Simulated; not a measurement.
Spin states of water, started from a rough parent molecule geometry. Each multiplicity (1, 3) was relaxed separately, from its own r2SCANh/def2-TZVP geometry; that of the singlet:

```xyz
3

O      0.0042     0.3901    -0.0008
H     -0.7620    -0.1869    -0.0082
H      0.7579    -0.2031     0.0090
```

Charge 0. Energies are electronic, without zero-point terms. Runs at multiplicity 5 are not shown (unconverged, doubtful or too high), so this orders the listed states alone. The multiplicity alone is fixed; the spatial state is the one that the search reached.

Results with frozen-core CCSD(T)/def2-TZVP (restricted for the singlet, unrestricted otherwise):

```json
[
 {"state": "singlet", "ΔE (kcal/mol)": "0.0", "<S²> of the reference": "0.00", "point group": "C2v", "bonding": "same bonds", "Hessian": "minimum"},
 {"state": "triplet", "ΔE (kcal/mol)": "119.2", "<S²> of the reference": "2.01", "point group": "Cs", "bonding": "complex of HO + H (closest contact H···H 3.2 Å), [H].[OH]", "Hessian": "minimum of the loosely bound pieces"}
]
```

- singlet: Bonds (Å): O1–H2 0.963, O1–H3 0.963; angles (°): H2–O1–H3 104.5.
- triplet: Distances (Å): O1–H2 0.976; closest contact between the pieces: H2···H3 3.25.

triplet: Which piece holds the spin is not read from the run.
triplet: Distances between the pieces and their soft modes are only loosely converged.
